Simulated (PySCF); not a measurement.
C3H3NS.
InChI=1S/C3H3NS/c4-2-1-3-5/h3H,1H2

Torsions of this conformer, `[N:1]#[C:2][CH2:3][CH:4]=[S:5]`: C2–C3–C4–S5 -135°.

The closed-shell ground state was solved at several levels (PySCF, density fitting, gas phase, non-relativistic). One conformer (not necessarily the lowest) at the PBE0-D3(BJ)/def2-SVP geometry, without solvent, vibrations or thermal averaging.

```json
{"level": "PBE/pcSseg-2", "basis functions": "229", "total energy (Eh)": "-568.7248", "HOMO (eV)": "-6.04", "LUMO (eV)": "-3.94", "gap (eV)": "2.10", "dipole (D)": "2.76"}
{"level": "PBE0/pcSseg-1", "basis functions": "107", "total energy (Eh)": "-568.6365", "HOMO (eV)": "-7.26", "LUMO (eV)": "-2.97", "gap (eV)": "4.29", "dipole (D)": "2.74"}
```

Estimate the row for CAM-B3LYP/def2-SVPD, a basis of 131 functions; the other rows only guide the guess.

Total energy -568.6959 Eh, HOMO -8.62 eV, LUMO -1.84 eV, gap 6.78 eV, dipole 2.78 D.

Over all these levels, which gives the widest orbital gap and which the narrowest?

CAM-B3LYP/def2-SVPD (range-separated hybrid) has the widest, 6.78 eV, and PBE/pcSseg-2 (GGA) the narrowest, 2.10 eV. Functional and basis both differ between the two, so the spread mixes both effects.

How far do the dipole and the HOMO energy spread over the levels?

The dipole runs from 2.74 to 2.78 D (mean 2.76 D) and the HOMO from -8.62 to -6.04 eV.

Wall-clock times with 8 atoms in the input: PBE0/pcSseg-1 NMR shielding, 9.8 s; PBE/pcSseg-2 NMR shielding, 25 s; TDDFT CAM-B3LYP/def2-SVPD, 30 s. They ran on one thread (processor not recorded). This isn't a like-for-like benchmark.
